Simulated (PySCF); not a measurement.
# [BClH3]− (SMILES [BH3-]Cl): r2SCAN/STO-6G

What is the energy change on altering one bond length of [BClH3]− at r2SCAN/STO-6G? Input form: a Python script.

Program for the calculation: PySCF 2.14.0.

### Step 1. The molecule

[BClH3]−: 5 atoms, total charge -1, spin state singlet. SMILES: `[BH3-]Cl`. The shape comes from GFN2-xTB, which is rough for such elements, and wasn't checked as a minimum.

Bond lengths: B1–Cl2 1.873 Å, B1–H3 1.208 Å, B1–H4 1.208 Å, B1–H5 1.208 Å. Angles: Cl2–B1–H3 106.7°, Cl2–B1–H4 106.7°, Cl2–B1–H5 106.7°, H3–B1–H4 112.0°, H3–B1–H5 112.2°, H4–B1–H5 112.1°.

### Step 2. The energy at r2SCAN/STO-6G

Input file input.py:

```python
# [BH3-]Cl
from pyscf import gto, dft

mol = gto.M(
    atom='''
B      0.082390    -0.047870     0.135930
Cl    -0.845860     0.496450    -1.396970
H      1.223080    -0.254620    -0.203070
H     -0.460100    -1.051350     0.532730
H      0.000500     0.857390     0.931390
''',
    verbose=3,
    max_memory=1860,
    basis='sto-6g',
    charge=-1,
)

mf = dft.RKS(mol, xc='r2scan')
mf.grids.level = 5
mf.conv_tol = 1e-10
mf.kernel()
if not mf.converged:
    mf = mf.newton().run(mf.mo_coeff, mf.mo_occ)

e_final = mf.e_tot
print('E = %.10f Eh' % e_final)
```

Command:

```bash
$ OMP_NUM_THREADS=1 python input.py
```

Standard output:

```text
converged SCF energy = -485.184764841602
E = -485.1847648416 Eh
```

Run time: 2.8 s. Hardware: 1 thread of Intel Xeon Platinum 8488C (Sapphire Rapids), shared host; peak memory 0.2 GiB.

### Step 3. The distorted shape, same level

Input file calc.py:

```python
from pyscf import gto, dft

mol = gto.M(
    atom='''
B        0.733377       1.156304      -0.340229
Cl      -0.194873       1.700624      -1.873129
H        1.874067       0.949554      -0.679229
H       -0.460100      -1.051350       0.532730
H        0.651487       2.061564       0.455231
''',
    charge=-1,
    max_memory=1860,
    verbose=3,
    basis='sto-6g',
)

mf = dft.RKS(mol, xc='r2scan')
mf.conv_tol = 1e-10
mf.grids.level = 5
mf.kernel()
if not mf.converged:
    mf = mf.newton().run(mf.mo_coeff, mf.mo_occ)

e_final = mf.e_tot
print(f'total energy: {e_final:.8f} hartree')
```

Command:

```bash
$ OMP_NUM_THREADS=1 python calc.py
```

Standard output:

```text
converged SCF energy = -484.976021918856
total energy: -484.97602192 hartree
```

Wall time 5.7 s (1 thread of Intel Xeon Platinum 8488C (Sapphire Rapids), shared host); peak memory 0.19 GiB.

### Step 4. Outcome

Level: r2SCAN/STO-6G.

| quantity | value |
| --- | --- |
| first shape: total energy | -485.18476 Eh |
| first shape: HOMO energy | 2.65 eV |
| first shape: LUMO energy | 14.50 eV |
| first shape: HOMO–LUMO gap | 11.85 eV |
| distorted shape: total energy | -484.97602 Eh |
| distorted shape: HOMO energy | 4.62 eV |
| distorted shape: LUMO energy | 7.23 eV |
| distorted shape: HOMO–LUMO gap | 2.60 eV |
| energy change with the B1–H4 bond stretched from 1.208 to 2.657 Å | 5.680 eV |

What this shows: One bond (distorted shape) is far stretched, which a spin-restricted single reference describes badly; a broken-symmetry solution may lie lower. With the B1–H4 bond stretched from 1.208 to 2.657 Å the energy rises by 5.68 eV (131 kcal/mol). The first shape isn't relaxed at this level, so the change isn't measured from a minimum. A restricted reference can't describe the breaking bond well at this length. The HOMO of this anion lies above zero, so its frontier levels hang on the basis. The HOMO (first shape) lies at positive energy, 2.65 eV, as semi-local functionals often give for anions: either the electron is unbound or self-interaction and a compact basis push the level up; values depend on the basis. The HOMO (distorted shape) lies at positive energy, 4.62 eV, as semi-local functionals often give for anions: either the electron is unbound or self-interaction and a compact basis push the level up; values depend on the basis.
